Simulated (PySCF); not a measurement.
# NEVPT2(2,2)/STO-3G run of [BH4]− (SMILES [BH4-])

Aim: the energy change on altering one bond length of [BH4]− at NEVPT2(2,2)/STO-3G, from 2 runs. The job is set up through a Python script.

The calculation is run with PySCF 2.14.0.

10 further runs of the same task are left out: 1 that didn't finish, 9 set aside as unsound or not needed.

### Step 1. The system as given

The species is [BH4]− (5 atoms), meant as a singlet with charge -1. SMILES: `[BH4-]`. The shape is that of a GFN2-xTB optimisation.

Bond lengths: B1–H2 1.228 Å, B1–H3 1.229 Å, B1–H4 1.229 Å, B1–H5 1.229 Å. Angles: H2–B1–H3 109.5°, H2–B1–H4 109.5°, H2–B1–H5 109.5°, H3–B1–H4 109.5°, H3–B1–H5 109.4°, H4–B1–H5 109.5°.

### Step 2. A single-point energy at NEVPT2(2,2)/STO-3G

Contents of job.py:

```python
import numpy
from pyscf import gto, scf, mp, mcscf, mrpt

molecule = gto.M(
    atom=[
    ('B', (0.000100, 0.000170, -0.000110)),
    ('H', (0.683660, 0.997010, 0.217690)),
    ('H', (0.726340, -0.988490, -0.067070)),
    ('H', (-0.600410, 0.139700, -1.063360)),
    ('H', (-0.809690, -0.148380, 0.912850)),
],
    charge=-1,
    basis='sto-3g',
    verbose=3,
    max_memory=1860,
)

calc0 = scf.RHF(molecule)
calc0.conv_tol = 1e-10
calc0.kernel()
if not calc0.converged:
    calc0 = calc0.newton().run(calc0.mo_coeff, calc0.mo_occ)

pt = mp.MP2(scf.addons.convert_to_uhf(calc0)).run()
noons, natorbs = mcscf.addons.make_natural_orbitals(pt)
print('natural occupations', numpy.round(noons[:40], 4))
cas = mcscf.CASSCF(calc0, 2, 2)
cas.fix_spin_(ss=0.0)
cas.natorb = True
cas.kernel(natorbs)
e_pt2 = mrpt.NEVPT(cas).kernel()
e_final = cas.e_tot + e_pt2
print('Final energy', e_final)
```

The run is started by

```sh
$ OMP_NUM_THREADS=1 python job.py
```

The program printed:

```text
converged SCF energy = -26.5475143503682
E(UMP2) = -26.5951462356161  E_corr = -0.0476318852478716
E(SCS-UMP2) = -26.6034877355227  E_corr = -0.0559733851545138
natural occupations [1.9999 1.9925 1.9896 1.9896 1.9896 0.01   0.0096 0.0096 0.0096]
CASSCF energy = -26.5622324890613
CASCI E = -26.5622324890613  E(CI) = -0.910957150296202  S^2 = 0.0000000
Sr    (-1)',   E = -0.00000000000779
Si    (+1)',   E = -0.00000000017925
Sijrs (0)  ,   E = -0.03227463268843
Sijr  (+1) ,   E = -0.00102013356425
Srsi  (-1) ,   E = -0.00087892582299
Srs   (-2) ,   E = -0.00023267796178
Sij   (+2) ,   E = -0.00030677341285
Sir   (0)' ,   E = -0.00296811830755
Nevpt2 Energy = -0.037681261944889
Final energy -26.59991375100618
```

Wall time 0.9 s (1 thread of Arm Neoverse V1, shared host); peak memory 0.12 GiB.

### Step 3. The distorted shape at the same level

Contents of job.py:

```python
import numpy
from pyscf import gto, scf, mp, mcscf, mrpt

mol = gto.Mole()
mol.atom = '''
B   -0.546753  -0.797309  -0.174352
H    0.683660   0.997010   0.217690
H    0.179487  -1.785969  -0.241312
H   -1.147263  -0.657779  -1.237602
H   -1.356543  -0.945859   0.738608
'''
mol.basis = 'sto-3g'
mol.spin = 0
mol.verbose = 3
mol.max_memory = 1860
mol.charge = -1
mol.build()

mf = mol.RHF()
mf.conv_tol = 1e-10
mf.kernel()
if not mf.converged:
    mf = mf.newton().run(mf.mo_coeff, mf.mo_occ)

pt = mp.MP2(scf.addons.convert_to_uhf(mf)).run()
noons, natorbs = mcscf.addons.make_natural_orbitals(pt)
print('natural occupations', numpy.round(noons[:40], 4))
cas = mcscf.CASSCF(mf, 2, 2)
cas.fix_spin_(ss=0.0)
cas.natorb = True
cas.kernel(natorbs)
e_pt2 = mrpt.NEVPT(cas).kernel()
etot = cas.e_tot + e_pt2
print(f'total energy: {etot:.8f} hartree')
```

The run is started by

```sh
$ OMP_NUM_THREADS=1 python job.py
```

The program printed:

```text
converged SCF energy = -26.3611284210237
E(UMP2) = -26.430197529396  E_corr = -0.0690691083722222
E(SCS-UMP2) = -26.4416040507021  E_corr = -0.0804756296783444
natural occupations [1.9999 1.9908 1.9879 1.9879 1.9434 0.0583 0.0109 0.0109 0.01  ]
CASSCF energy = -26.4110202426172
CASCI E = -26.4110202426172  E(CI) = -0.513057179037020  S^2 = 0.0000000
Sr    (-1)',   E = -0.00000000000014
Si    (+1)',   E = -0.00000000000000
Sijrs (0)  ,   E = -0.03204685124588
Sijr  (+1) ,   E = -0.00167845287469
Srsi  (-1) ,   E = -0.00081012266368
Srs   (-2) ,   E = -0.00001677757449
Sij   (+2) ,   E = -0.00039908975347
Sir   (0)' ,   E = -0.00471300865628
Nevpt2 Energy = -0.039664302768635
total energy: -26.45068455 hartree
```

Wall time 0.76 s (1 thread of Arm Neoverse V1, shared host); peak memory 0.12 GiB.

### Step 4. Results

Level: NEVPT2(2,2)/STO-3G.

| quantity | value |
| --- | --- |
| first shape: total energy | -26.59991 Eh |
| first shape: HOMO energy (Hartree–Fock orbitals) | -2.19 eV |
| first shape: LUMO energy (Hartree–Fock orbitals) | 28.60 eV |
| first shape: HOMO–LUMO gap (to an unbound level, set by the basis) | 30.79 eV |
| distorted shape: total energy | -26.45068 Eh |
| distorted shape: HOMO energy (Hartree–Fock orbitals) | 1.91 eV |
| distorted shape: LUMO energy (Hartree–Fock orbitals) | 15.57 eV |
| distorted shape: HOMO–LUMO gap (to an unbound level, set by the basis) | 13.67 eV |
| energy change with the B1–H2 bond stretched from 1.228 to 2.211 Å | 4.061 eV |

In words: With the B1–H2 bond stretched from 1.228 to 2.211 Å the energy rises by 4.06 eV (392 kJ/mol). The first shape isn't relaxed at this level, so the change isn't measured from a minimum. The minimal basis adds a large error of its own. Mulliken charges (first shape) of the mean-field density run from -0.23 on H5 to -0.10 on B1; they depend strongly on the basis. Mulliken charges (distorted shape) of the mean-field density run from -0.49 on H2 to +0.03 on B1. The HOMO (distorted shape) lies at positive energy, 1.91 eV: the electron is unbound at this level or held by a compact basis; values depend on the basis.
